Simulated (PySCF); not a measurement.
C3H9O2P.
Z-matrix (Å and degrees, GFN2-xTB geometry), rows numbered from 1:
```
C 
O   1  1.4055
C   2  1.3923  1  112.92
P   3  1.8586  2  112.97  1    58.38
C   4  1.8266  3  104.31  2   167.27
O   4  1.4622  3  115.47  2    40.58
H   1  1.0880  2  106.54  3   178.45
H   1  1.0977  2  110.75  3   -62.64
H   1  1.0978  2  111.19  3    59.10
H   3  1.1022  2  111.70  1   -65.37
H   3  1.0959  2  106.34  1   175.76
H   4  1.3991  3  104.48  2   -85.98
H   5  1.0894  4  108.15  3   -68.88
H   5  1.0856  4  112.18  3    52.85
H   5  1.0883  4  107.87  3   174.03
```

Closed-shell single points with PySCF (density fitting; grid level 2 and gas phase unless stated) on one GFN2-xTB geometry.

Question: Rank these settings by the number of (spherical) basis functions, lowest first.
A. PBE0/Sadlej pVTZ
B. PBE0/pcSseg-1
C. CAM-B3LYP/def2-SVPD, fitting basis def2-qzvpp-jkfit

Answer: B (154), C (202), A (233).

Question: Rank these settings by the LUMO energy, lowest first.
A. B3LYP/def2-SVPD
B. CAM-B3LYP/def2-SVPD, fitting basis def2-qzvpp-jkfit
C. PBE0/Sadlej pVTZ

Answer: C (-0.29 eV), A (0.14 eV), B (1.07 eV).

All figures of these runs:

```csv
settings,basis functions,SCF cycles,E (Eh),HOMO (eV),LUMO (eV),dipole (D)
"CAM-B3LYP/def2-SVPD, fitting basis def2-qzvpp-jkfit",202,11,-611.1236,-8.80,1.07,4.59
PBE0/Sadlej pVTZ,233,15,-611.1605,-7.33,-0.29,4.32
PBE0/pcSseg-1,154,15,-611.0434,-7.25,0.98,4.31
B3LYP/def2-SVPD,202,15,-611.2587,-7.18,0.14,4.44
```

Cycle counts include a coarse-grid stage where the run had one.

One conformer stands for the species.

Wall-clock times with 15 atoms in the input: TDDFT B3LYP/def2-SVPD, 30 s; PBE0/Sadlej pVTZ NMR shielding, 35 s; TDDFT CAM-B3LYP/def2-SVPD, 39 s; PBE0/pcSseg-1 NMR shielding, 49 s. They ran on one thread of Arm Neoverse V1 or Arm Neoverse V2 (where recorded). Each time covers all that its run computed. Some hosts were shared with other jobs, which can slow a run.
